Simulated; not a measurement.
Input (PBE0/def2-TZVPD):

Input:
```yaml
crystal:
  periodic: [false, false, false]
  atoms:
    - {symbol: C, position_ang: [-0.01183665, 0.99144419, 0.16305088]}
    - {symbol: C, position_ang: [1.48020722, 0.71088388, 0.05518583]}
    - {symbol: Cl, position_ang: [-0.83320109, -0.80067899, -0.03691672]}
    - {symbol: H, position_ang: [-0.32290259, 1.38674071, -0.81937582]}
    - {symbol: H, position_ang: [1.98476567, 1.68889719, 0.00569105]}
    - {symbol: H, position_ang: [1.86225212, 0.20273138, 0.94920951]}
    - {symbol: H, position_ang: [1.83008002, 0.11920500, -0.81736090]}
basis:
  gaussian:
    orbitals: def2-TZVPD
hamiltonian:
  xc: {name: PBE0}
total_charge: -1
output: {forces: true}
```

Output:

```
Functional definition: PBE0
integrals: 0.06 GiB planned
860 factors; their error is unknown
mean field: 0.61 GiB planned
mean field evaluation 1: about -14652.1214 eV, gradient 3.5e1 eV
mean field evaluation 2: about -14647.7411 eV, gradient 5.1e1 eV
mean field evaluation 4: about -14655.1277 eV, gradient 2.7e0 eV
mean field evaluation 8: about -14655.1472 eV, gradient 3.5e-2 eV
mean field evaluation 16: about -14655.1616 eV, gradient 8.6e-5 eV
mean field -14655.16158907 eV, -538.5672547729 hartree, gradient 1.7e-5 eV, S^2 0.000000; 0 other end points of the search recorded, 0 dependent functions left out
the calculation of the forces begins
reference -14655.16162620 eV, -538.5672561374 hartree; 17, 17 occupied and 139, 139 virtual orbitals, 860 factors
Total energy: -14655.16162620 eV, -538.5672561374 hartree
Atom 0 at    -0.011837     0.991444     0.163051 Å, force     0.024822    -0.431192    -0.074171 eV/Å
Atom 1 at     1.480207     0.710884     0.055186 Å, force    -0.132672    -0.000778     0.025279 eV/Å
Atom 2 at    -0.833201    -0.800679    -0.036917 Å, force     0.181800     0.405657     0.041150 eV/Å
Atom 3 at    -0.322903     1.386741    -0.819376 Å, force    -0.022896    -0.005375    -0.011693 eV/Å
Atom 4 at     1.984766     1.688897     0.005691 Å, force    -0.012744     0.007145     0.013432 eV/Å
Atom 5 at     1.862252     0.202731     0.949210 Å, force     0.003349     0.011840     0.015638 eV/Å
Atom 6 at     1.830080     0.119205    -0.817361 Å, force    -0.041659     0.012702    -0.009636 eV/Å
Dipole moment:     0.353118    -0.186792    -0.271025 e Å
```
